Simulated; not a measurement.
Input file for the program: R-r2SCAN/def2-TZVPPD on CH4S (SMILES CS) with ghost functions. Files ending in .json are basis or fitting sets from the Basis Set Exchange.

Input:
```yaml
crystal:
  periodic: [false, false, false]
  atoms:
    - {symbol: C, position_ang: [1.07491902, 0.53177666, 4.15623731]}
    - {symbol: S, position_ang: [-0.60889055, -0.16030162, 4.09292931]}
    - {symbol: H, position_ang: [1.65645810, 0.22860904, 3.28814850]}
    - {symbol: H, position_ang: [0.95772261, 1.61379355, 4.13968382]}
    - {symbol: H, position_ang: [1.58434763, 0.24575674, 5.07370924]}
    - {symbol: H, position_ang: [-0.25692070, -1.45614970, 4.09701372]}
basis:
  gaussian:
    orbitals: def2-TZVPPD.json
    ghost_atoms:
      - {symbol: Si, position_ang: [-0.24613738, 0.04687569, 0.49853634]}
      - {symbol: H, position_ang: [0.04355055, 0.15977475, -0.95264155]}
      - {symbol: H, position_ang: [0.70713302, -0.91810712, 1.09116522]}
      - {symbol: H, position_ang: [-1.63420295, -0.42679459, 0.67625395]}
      - {symbol: H, position_ang: [-0.06512832, 1.37535047, 1.12299427]}
hamiltonian:
  xc: {name: r2SCAN}
scf: {lower_state_search: off}
```

### Question
What total energy does the run end on?

### Answer
-438.6735 hartree.
